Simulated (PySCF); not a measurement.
# SiH4S (sulfanylsilane) at 6 levels

Wanted: a comparison of 6 runs (B3LYP/STO-3G, UPBE0/STO-3G, BCCD(T)/STO-3G, CCSDT/STO-3G, NEVPT2(2,2)/STO-3G, QCISD(T)/STO-3G) of SiH4S (sulfanylsilane). 

The calculation is run with PySCF 2.14.0.

2 further runs of the same task are left out: 2 set aside as unsound or not needed.

### 1 The structure to begin with

The species is SiH4S (6 atoms), meant as a singlet with charge 0. As SMILES, `[SiH3]S`. One bond was lengthened or shortened from a relaxed shape.

Bond lengths: Si1–S2 2.137 Å, Si1–H3 1.485 Å, Si1–H4 1.482 Å, Si1–H5 1.485 Å, S2–H6 1.612 Å. Angles: Si1–S2–H6 94.7°, S2–Si1–H3 111.6°, S2–Si1–H4 104.8°, S2–Si1–H5 111.6°, H3–Si1–H4 110.0°, H3–Si1–H5 108.8°, H4–Si1–H5 110.0°.

### 2 A single-point energy at B3LYP/STO-3G (run 1)

Contents of input.py:

```python
from pyscf import gto, dft

mol = gto.M(
    atom='''
Si      -0.093562      -0.518574      -0.471899
S        0.983538      -0.267774       1.356901
H       -1.553562      -0.329474      -0.277499
H        0.184838      -1.913474      -0.888399
H        0.376038       0.426026      -1.516999
H        0.526100       1.263300       1.572300
''',
    basis='sto-3g',
    spin=0,
    verbose=3,
    max_memory=1860,
)

mf = dft.RKS(mol)
mf.xc = 'b3lyp'
mf.conv_tol = 1e-10
mf.grids.level = 5
mf.kernel()
if not mf.converged:
    mf = mf.newton().run(mf.mo_coeff, mf.mo_occ)

energy = mf.e_tot
print('E(%s) = %.9f' % ('B3LYP', energy))
```

Command:

```sh
$ OMP_NUM_THREADS=1 python input.py
```

Log:

```text
converged SCF energy = -682.300797314357
E(B3LYP) = -682.300797314
```

Run time: 2.7 s. Hardware: 1 thread of Arm Neoverse V2, shared host; peak memory 0.21 GiB.

### 3 The energy at UPBE0/STO-3G (run 2)

Contents of geometry.xyz:

```xyz
6
H4SSi
Si    -0.093562    -0.518574    -0.471899
S      0.983538    -0.267774     1.356901
H     -1.553562    -0.329474    -0.277499
H      0.184838    -1.913474    -0.888399
H      0.376038     0.426026    -1.516999
H      0.526100     1.263300     1.572300
```

Contents of input.py:

```python
from pyscf import gto, dft

mol = gto.Mole()
mol.atom = 'geometry.xyz'
mol.max_memory = 1860
mol.verbose = 4
mol.basis = 'sto-3g'
mol.build()

ks = dft.UKS(mol)
ks.xc = 'pbe0'
ks.conv_tol = 1e-10
ks.grids.level = 5
ks.kernel()
if not ks.converged:
    ks = ks.newton().run(ks.mo_coeff, ks.mo_occ)
for _ in range(3):
    mo, _, stable, _ = ks.stability(return_status=True)
    if stable:
        break
    ks.kernel(ks.make_rdm1(mo, ks.mo_occ))

e_tot = ks.e_tot
print('Final energy', e_tot)
```

Command:

```sh
$ OMP_NUM_THREADS=1 python input.py
```

Log:

```text
PySCF version 2.14.0

[... 95 lines left out ...]
converged SCF energy = -682.039153570965  <S^2> = 2.9842795e-13  2S+1 = 1
[... 2 lines left out ...]
Final energy -682.0391535709647
```

It took 13 s on 1 thread of Arm Neoverse V2, shared host; peak memory 0.39 GiB.

Run 3 isn't shown in full; the table further down has it.

### 4 The energy at CCSDT/STO-3G (run 4)

Contents of run.py:

```python
from pyscf import gto, cc

system = gto.Mole()
system.atom = '''
Si    -0.093562    -0.518574    -0.471899
S      0.983538    -0.267774     1.356901
H     -1.553562    -0.329474    -0.277499
H      0.184838    -1.913474    -0.888399
H      0.376038     0.426026    -1.516999
H      0.526100     1.263300     1.572300
'''
system.verbose = 3
system.charge = 0
system.spin = 0
system.basis = 'sto-3g'
system.max_memory = 1860
system.build()

mf = system.RHF()
mf.conv_tol = 1e-10
mf.kernel()
if not mf.converged:
    mf = mf.newton().run(mf.mo_coeff, mf.mo_occ)

mycc = cc.CCSDT(mf, frozen=10)
mycc.kernel()
e_tot = mycc.e_tot
print('E = %.10f Eh' % e_tot)
```

Command:

```sh
$ OMP_NUM_THREADS=1 python run.py
```

Log:

```text
converged SCF energy = -681.07221682525
_make_eris_incore_RCCSDT

WARN: A large `blksize` is being used, which may cause large memory consumption
      for storing contraction intermediates. If memory is sufficient, consider using
      `pyscf.cc.rccsdt_highm.RCCSDT` instead.

RCCSDT converged
E(RCCSDT) = -681.1817446309351   E_corr = -0.1095278056847391
E_corr(same-spin) = -0.00290767974800818
E_corr(oppo-spin) = -0.106620125936731
E = -681.1817446309 Eh
```

Wall time 0.78 s (1 thread of Arm Neoverse V2, shared host); peak memory 0.12 GiB.

Run 5 isn't shown in full; the table further down has it.

### 5 The energy at QCISD(T)/STO-3G (run 6)

Contents of run.py:

```python
from pyscf import gto, scf, cc

mol = gto.M(
    atom='''
Si    -0.176807    -0.979963    -0.891760
S      1.858617    -0.506020     2.564171
H     -2.935807    -0.622616    -0.524397
H      0.349293    -3.615942    -1.678831
H      0.710609     0.805072    -2.866713
H      0.994185     2.387291     2.971216
''',
    spin=0,
    basis='sto-3g',
    verbose=3,
    unit='bohr',
    max_memory=1860,
    charge=0,
)

myscf = scf.RHF(mol)
myscf.conv_tol = 1e-10
myscf.kernel()
if not myscf.converged:
    myscf = myscf.newton().run(myscf.mo_coeff, myscf.mo_occ)

mycc = cc.QCISD(myscf, frozen=10)
mycc.kernel()
e_t = mycc.qcisd_t()
energy = mycc.e_tot + e_t
print('E = %.10f Eh' % energy)
```

Command:

```sh
$ OMP_NUM_THREADS=1 python run.py
```

Log:

```text
converged SCF energy = -681.072216789758
E(QCISD) = -681.1807718001314  E_corr = -0.1085550103737274
QCISD(T) correction = -0.000735790159717053
E = -681.1815075903 Eh
```

Wall time 0.54 s (1 thread of Arm Neoverse V2, shared host); peak memory 0.1 GiB.

### 6 The series

```csv
run,level,follow instability,integration grid,energy (Eh),dipole moment (D) of the reference,HOMO energy (eV),LUMO energy (eV),wall time
1,B3LYP/STO-3G,–,5,-682.300797,0.84,-3.31,4.00,2.7 s
2,UPBE0/STO-3G,yes,5,-682.039154,0.95,-3.53,4.36,13 s
3,BCCD(T)/STO-3G,–,–,-681.181460,–,–,–,0.74 s
4,CCSDT/STO-3G,–,–,-681.181745,1.07,-7.08,9.36,0.78 s
5,"NEVPT2(2,2)/STO-3G",–,–,-681.161720,1.07,-7.08,9.36,0.66 s
6,QCISD(T)/STO-3G,–,–,-681.181508,1.07,-7.08,9.36,0.54 s
```

### 7 Summary of results

```
                                           quantity          value
                                run 6: total energy  -681.18151 Eh
        run 6: dipole moment (Hartree–Fock density)         1.07 D
         run 6: HOMO energy (Hartree–Fock orbitals)       -7.08 eV
         run 6: LUMO energy (Hartree–Fock orbitals)        9.36 eV
       run 6: HOMO–LUMO gap (Hartree–Fock orbitals)       16.44 eV
run 6: correlation energy (10 core orbitals frozen)     -109.3 mEh
                              run 6: (T) correction      -0.74 mEh
                               run 6: T1 diagnostic          0.006
```

What this shows: Totals of different functionals can't be ranked against each other. In runs 1, 2, 3, 4, 5, 6 the basis is minimal, so the values are rough. All runs together took 19 s, the longest 13 s.
